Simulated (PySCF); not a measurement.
# Si2 (triplet) at other levels of theory, part 2 of 2

PySCF 2.14.0; each run moves one setting of the base script, with the edits that it forces. Earlier steps stand in the parts before.

### 7 CASCI (ROHF)

Edit 5 changes step after the SCF: analyze → casci; SCF type: UKS → ROHF; functional: x3lyp → none (Hartree–Fock); active space: none → 8 electrons in 6 orbitals.

input.py reads:

```python
from pyscf import gto, scf, mcscf

mol = gto.M(
    atom='Si 0 0 0; Si 0 0 2.007',
    basis='sbkjc',
    ecp={'Si': 'sbkjc'},
    charge=0,
    spin=2,
    verbose=4,
)
mf = scf.ROHF(mol)
mf = mf.density_fit(auxbasis='def2-universal-jkfit')
mf.kernel()
mc = mcscf.CASCI(mf, 6, 8)
mc.kernel()
mc.analyze()
mf.dip_moment()
print('orbital energies (hartree):', mf.mo_energy[..., max(0, mol.nelec[1]-3):mol.nelec[0]+3].round(4))
```

The run is started by

```console
$ OMP_NUM_THREADS=1 python input.py
```

Output:

```text
[... 20 set-up lines left out, the same as in an earlier log ...]
******** <class 'pyscf.df.df_jk.DFROHF'> ********
method = DFROHF
[... 11 set-up lines left out, the same as in an earlier log ...]
num. doubly occ = 3  num. singly occ = 2
[... 3 set-up lines left out, the same as in an earlier log ...]
init E= -6.72565183873566
  HOMO = -0.0637731548976863  LUMO = 0.0815097093101947  gap/eV = 3.95335
cycle= 1 E= -7.298777534163  delta_E= -0.573  |g|= 0.128  |ddm|= 1.84
  HOMO = -0.214480465841693  LUMO = 0.0225307731830267  gap/eV = 6.44940
cycle= 2 E= -7.31959624398799  delta_E= -0.0208  |g|= 0.0275  |ddm|= 0.404
  HOMO = -0.178730461024461  LUMO = 0.0454537118239331  gap/eV = 6.10036
cycle= 3 E= -7.31995778847855  delta_E= -0.000362  |g|= 0.00513  |ddm|= 0.0925
  HOMO = -0.178596668009287  LUMO = 0.0459440018251881  gap/eV = 6.11006
cycle= 4 E= -7.31998467884996  delta_E= -2.69e-05  |g|= 0.000796  |ddm|= 0.0405
  HOMO = -0.178885251638157  LUMO = 0.0457726943683832  gap/eV = 6.11325
cycle= 5 E= -7.31998541486591  delta_E= -7.36e-07  |g|= 7.84e-05  |ddm|= 0.00756
  HOMO = -0.178895997638243  LUMO = 0.0457617136855932  gap/eV = 6.11325
cycle= 6 E= -7.31998542266631  delta_E= -7.8e-09  |g|= 8.72e-06  |ddm|= 0.000313
  HOMO = -0.178896562940238  LUMO = 0.045760028141396  gap/eV = 6.11322
cycle= 7 E= -7.31998542277054  delta_E= -1.04e-10  |g|= 6.32e-07  |ddm|= 3.18e-05
  HOMO = -0.178896421636273  LUMO = 0.0457602972643352  gap/eV = 6.11322
Extra cycle  E= -7.3199854227709  delta_E= -3.59e-13  |g|= 1.45e-07  |ddm|= 1.52e-06
converged SCF energy = -7.3199854227709

******** <class 'pyscf.mcscf.df.DFCASCI'> ********
CAS (5e+3e, 6o), ncore = 0, nvir = 10
natorb = False
canonicalization = True
sorting_mo_energy = False
******** <class 'pyscf.fci.direct_spin1.FCISolver'> ********
max. cycles = 200
conv_tol = 1e-08
davidson only = False
linear dependence = 1e-12
level shift = 0.001
max iter space = 12
nroots = 1
pspace_size = 400
spin = None
DFCASCI/DFCASSCF: density fitting for JK matrix and 2e integral transformation
Density matrix diagonal elements [1.99894836 1.96184584 1.92507696 1.03102375 1.         0.08310509]
CASCI converged
CASCI E = -7.34639871848262  E(CI) = -11.5650511224288  S^2 = 2.0000000
Natural occ [1.99969796 1.96184584 1.92507696 1.03027415 1.         0.08310509]
Natural orbital (expansion on meta-Lowdin AOs) in CAS space
               #1        #2        #3        #4        #5
0 Si 3s          0.64758  -0.61190  -0.00000  -0.26861   0.00000
0 Si 4s          0.02897  -0.07732   0.00000  -0.14240   0.00000
0 Si 3px         0.00000  -0.00000   0.02621   0.00000   0.68773
0 Si 3py         0.00000  -0.00000   0.68426   0.00000  -0.02634
0 Si 3pz         0.28173   0.33572  -0.00000   0.63607  -0.00000
0 Si 4px         0.00000   0.00000   0.00675   0.00000   0.16217
0 Si 4py         0.00000  -0.00000   0.17623   0.00000  -0.00621
0 Si 4pz        -0.02069   0.08301  -0.00000   0.05472  -0.00000
1 Si 3s          0.64758   0.61190   0.00000  -0.26861   0.00000
1 Si 4s          0.02897   0.07732   0.00000  -0.14240   0.00000
1 Si 3px         0.00000  -0.00000   0.02621   0.00000   0.68773
1 Si 3py         0.00000  -0.00000   0.68426   0.00000  -0.02634
1 Si 3pz        -0.28173   0.33572   0.00000  -0.63607   0.00000
1 Si 4px         0.00000  -0.00000   0.00675   0.00000   0.16217
1 Si 4py         0.00000  -0.00000   0.17623   0.00000  -0.00621
1 Si 4pz         0.02069   0.08301   0.00000  -0.05472  -0.00000
               #6
0 Si 3s         -0.00000
0 Si 4s         -0.00000
0 Si 3px         0.02375
0 Si 3py         0.62007
0 Si 3pz        -0.00000
0 Si 4px         0.01298
0 Si 4py         0.33880
0 Si 4pz        -0.00000
1 Si 3s          0.00000
1 Si 4s          0.00000
1 Si 3px        -0.02375
1 Si 3py        -0.62007
1 Si 3pz        -0.00000
1 Si 4px        -0.01298
1 Si 4py        -0.33880
1 Si 4pz         0.00000
<mo_coeff-mcscf|mo_coeff-hf>  1      1        1.00000000
<mo_coeff-mcscf|mo_coeff-hf>  2      2        1.00000000
<mo_coeff-mcscf|mo_coeff-hf>  3      3        1.00000000
<mo_coeff-mcscf|mo_coeff-hf>  4      4        1.00000000
<mo_coeff-mcscf|mo_coeff-hf>  5      5        1.00000000
<mo_coeff-mcscf|mo_coeff-hf>  6      6        1.00000000
<mo_coeff-mcscf|mo_coeff-hf>  7      7        0.99999939
<mo_coeff-mcscf|mo_coeff-hf>  8      8        0.99999821
<mo_coeff-mcscf|mo_coeff-hf>  9      9        1.00000000
<mo_coeff-mcscf|mo_coeff-hf>  10     10       1.00000000
<mo_coeff-mcscf|mo_coeff-hf>  11     11       1.00000000
<mo_coeff-mcscf|mo_coeff-hf>  12     12       0.99999939
<mo_coeff-mcscf|mo_coeff-hf>  13     13       1.00000000
<mo_coeff-mcscf|mo_coeff-hf>  14     14       0.99999821
<mo_coeff-mcscf|mo_coeff-hf>  15     15       1.00000000
<mo_coeff-mcscf|mo_coeff-hf>  16     16       1.00000000
** Largest CI components **
  [alpha occ-orbitals] [beta occ-orbitals]            CI coefficient
  [0 1 2 3 4]          [0 1 2]                         0.970849126228
  [0 1 3 4 5]          [0 2 3]                         0.141458737972
  [0 1 3 4 5]          [0 1 5]                        -0.149342089486
 ** Mulliken pop on meta-lowdin orthogonal AOs  **
 ** Mulliken pop  **
pop of  0 Si 3s           1.64749
pop of  0 Si 4s           0.03430
pop of  0 Si 3px          0.47434
pop of  0 Si 3py          0.93399
pop of  0 Si 3pz          0.79667
pop of  0 Si 4px          0.02640
pop of  0 Si 4py          0.06937
pop of  0 Si 4pz          0.01746
pop of  1 Si 3s           1.64749
pop of  1 Si 4s           0.03430
pop of  1 Si 3px          0.47434
pop of  1 Si 3py          0.93399
pop of  1 Si 3pz          0.79667
pop of  1 Si 4px          0.02640
pop of  1 Si 4py          0.06937
pop of  1 Si 4pz          0.01746
 ** Mulliken atomic charges  **
charge of    0Si =      0.00000
charge of    1Si =     -0.00000
Mulliken spin population analysis on meta-Lowdin AOs:
 ** Mulliken pop on meta-lowdin orthogonal AOs  **
 ** Mulliken pop  **
pop of  0 Si 3s           0.07917
pop of  0 Si 4s           0.01980
pop of  0 Si 3px          0.47297
pop of  0 Si 3py          0.00213
pop of  0 Si 3pz          0.39504
pop of  0 Si 4px          0.02630
pop of  0 Si 4py          0.00152
pop of  0 Si 4pz          0.00307
pop of  1 Si 3s           0.07917
pop of  1 Si 4s           0.01980
pop of  1 Si 3px          0.47297
pop of  1 Si 3py          0.00213
pop of  1 Si 3pz          0.39504
pop of  1 Si 4px          0.02630
pop of  1 Si 4py          0.00152
pop of  1 Si 4pz          0.00307
 ** Mulliken atomic charges  **
charge of    0Si =      3.00000
charge of    1Si =      3.00000
spop of 0 Si 3s         0.07917
spop of 0 Si 4s         0.01980
spop of 0 Si 3px        0.47297
spop of 0 Si 3py        0.00213
spop of 0 Si 3pz        0.39504
spop of 0 Si 4px        0.02630
spop of 0 Si 4py        0.00152
spop of 0 Si 4pz        0.00307
spop of 1 Si 3s         0.07917
spop of 1 Si 4s         0.01980
spop of 1 Si 3px        0.47297
spop of 1 Si 3py        0.00213
spop of 1 Si 3pz        0.39504
spop of 1 Si 4px        0.02630
spop of 1 Si 4py        0.00152
spop of 1 Si 4pz        0.00307
Mulliken atomic spins:
spin of  0Si =      1.00000
spin of  1Si =      1.00000
Dipole moment(X, Y, Z, Debye):  0.00000, -0.00000, -0.00000
orbital energies (hartree): [-0.7394 -0.444  -0.2945 -0.183  -0.1789  0.0458  0.0545  0.1512]
```

Wall time 0.79 s (1 thread of Arm Neoverse V1, shared host).

Outcome: E(SCF) = -7.319985 Eh, 7 cycles, E(CAS) − E(SCF) = -0.02641 Eh, μ = 0.00 D (of the SCF density).

Natural occupations of the active orbitals: 2.00, 1.96, 1.93, 1.03, 1.00, 0.08. All lie within 0.1 of a whole number.

### 8 All runs together

What follows sums up all 2 parts.

| run | E(SCF) (hartree) | from base (eV) | cycles | gap, α spin (eV) | after the SCF |
| --- | --- | --- | --- | --- | --- |
| base | -7.550014 | 0 | 7 | 4.28 | n/a |
| CCSD(T) (UHF) | -7.323790 | not comparable | 8 | 8.73 | CCSD(T) correlation -2.575 eV |
| b3lyp5 | -7.544773 | not comparable | 7 | 4.17 | n/a |
| EOM-EE (UHF) | -7.323790 | not comparable | 8 | 8.73 | CCSD correlation -2.499 eV, first root 0.30 eV |
| lc_wpbe | -7.576028 | not comparable | 7 | 8.53 | n/a |
| CASCI (ROHF) | -7.319985 | not comparable | 7 | n/a | CASCI correlation -0.719 eV |

Wall time on 1 thread of Arm Neoverse V1, shared host, start-up included: base 1.3 s; CCSD(T) (UHF) 1.7 s; b3lyp5 1.2 s; EOM-EE (UHF) 5.6 s; lc_wpbe 1.4 s; CASCI (ROHF) 0.79 s.

**Reading.** The α-spin gap between the frontier levels is 4.2 eV with b3lyp5 (20 % exact exchange) and 4.3 eV with x3lyp (22 %). A lower total energy from another functional means nothing by itself. The dearest run is “EOM-EE (UHF)”, at 5.6 s against 1.3 s.
